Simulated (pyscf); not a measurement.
PySCF, gas phase, ωB97X-D3(BJ)/def2-SVP geometries.

**Question.** What is the homolytic dissociation enthalpy (298 K, ωB97M-D3(BJ)/def2-TZVP) of the C–H bond of cyclic C₅H₈ (SMILES [C]1CCCC1) [singlet], to cyclic C₅H₇ (SMILES [C]1=CCCC1) [doublet] + H•?

**Answer.** C–H to cyclic C₅H₇ (SMILES [C]1=CCCC1) [doublet] + H•: 51.8 kcal/mol. The 7 functionals that were run give +43.8 (r²SCAN) to +51.8 kcal/mol (ωB97M-D3(BJ)). The reactant is a carbene, and the H leaves a carbon next to the carbene centre: a C=C bond forms between the two, and the radical is drawn with the spin on the former carbene carbon; how far it spreads was not checked. cyclic C₅H₈ (SMILES [C]1CCCC1) [singlet] lies 64.5 kcal/mol over its isomer cyclic C₅H₈ (SMILES C1=CCCC1), and others may lie lower still (electronic energy, ωB97M-D3(BJ)). cyclic C₅H₇ (SMILES [C]1=CCCC1) [doublet] lies 11.0 kcal/mol over its isomer •H₂C–C(=CH₂)–CH=CH₂, and others may lie lower still (electronic energy, ωB97M-D3(BJ)).
